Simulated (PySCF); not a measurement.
**[PH4]+ (SMILES [PH4+]) at M06-2X/STO-6G**

What is the energy change on altering one bond length of [PH4]+ at M06-2X/STO-6G? 

Program for the calculation: PySCF 2.14.0.

15 further runs of the same task are left out: 2 that didn't finish, 13 set aside as unsound or not needed.

### 1 The molecule

The species is [PH4]+ (5 atoms), meant as a singlet with charge +1. SMILES: `[PH4+]`. The shape is that of a GFN2-xTB optimisation.

Bond lengths: P1–H2 1.375 Å, P1–H3 1.375 Å, P1–H4 1.375 Å, P1–H5 1.375 Å. Angles: H2–P1–H3 109.5°, H2–P1–H4 109.5°, H2–P1–H5 109.5°, H3–P1–H4 109.5°, H3–P1–H5 109.5°, H4–P1–H5 109.5°.

### 2 The energy at M06-2X/STO-6G

File job.py:

```python
# phosphonium
from pyscf import gto, dft

mol = gto.M(
    atom='''
P     -0.000020     0.000000     0.000050
H      1.357460    -0.061330     0.210450
H     -0.617320    -1.016050     0.691010
H     -0.261860    -0.133750    -1.343340
H     -0.478250     1.211140     0.441830
''',
    verbose=3,
    basis='sto-6g',
    spin=0,
    max_memory=1860,
    charge=1,
)

myscf = dft.RKS(mol)
myscf.xc = 'm06-2x'
myscf.conv_tol = 1e-10
myscf.grids.level = 5
myscf.kernel()
if not myscf.converged:
    myscf = myscf.newton().run(myscf.mo_coeff, myscf.mo_occ)

e_final = myscf.e_tot
print('Final energy', e_final)
```

Command:

```sh
$ OMP_NUM_THREADS=1 python job.py
```

Standard output:

```text
converged SCF energy = -342.251558191831
Final energy -342.2515581918307
```

Run time: 2.1 s. Hardware: 1 thread of Arm Neoverse V1, shared host; peak memory 0.2 GiB.

### 3 The distorted shape

File input.py:

```python
from pyscf import gto, dft

mol = gto.Mole()
mol.atom = '''
P      0.052343     0.026747     0.268701
H      1.409823    -0.034583     0.479101
H     -0.564957    -0.989303     0.959661
H     -0.261860    -0.133750    -1.343340
H     -0.425887     1.237887     0.710481
'''
mol.charge = 1
mol.basis = 'sto-6g'
mol.verbose = 3
mol.max_memory = 1860
mol.build()

mf = dft.RKS(mol, xc='m06-2x')
mf.grids.level = 5
mf.conv_tol = 1e-10
mf.kernel()
if not mf.converged:
    mf = mf.newton().run(mf.mo_coeff, mf.mo_occ)

etot = mf.e_tot
print(f'total energy: {etot:.8f} hartree')
```

Command:

```sh
$ OMP_NUM_THREADS=1 python input.py
```

Standard output:

```text
converged SCF energy = -342.226051787237
total energy: -342.22605179 hartree
```

Run time: 2.3 s. Hardware: 1 thread of Arm Neoverse V1, shared host; peak memory 0.2 GiB.

### 4 Summary of results

At M06-2X/STO-6G:

```
                                                         quantity          value
                                        first shape: total energy  -342.25156 Eh
                                         first shape: HOMO energy      -20.57 eV
                                         first shape: LUMO energy        0.63 eV
                                       first shape: HOMO–LUMO gap       21.20 eV
                                    distorted shape: total energy  -342.22605 Eh
                                     distorted shape: HOMO energy      -18.83 eV
                                     distorted shape: LUMO energy       -2.85 eV
                                   distorted shape: HOMO–LUMO gap       15.98 eV
energy change with the P1–H4 bond stretched from 1.375 to 1.650 Å       0.694 eV
```

With the P1–H4 bond stretched from 1.375 to 1.650 Å the energy rises by 0.69 eV (67.0 kJ/mol). The first shape isn't relaxed at this level, so the change isn't measured from a minimum. The minimal basis adds a large error of its own.
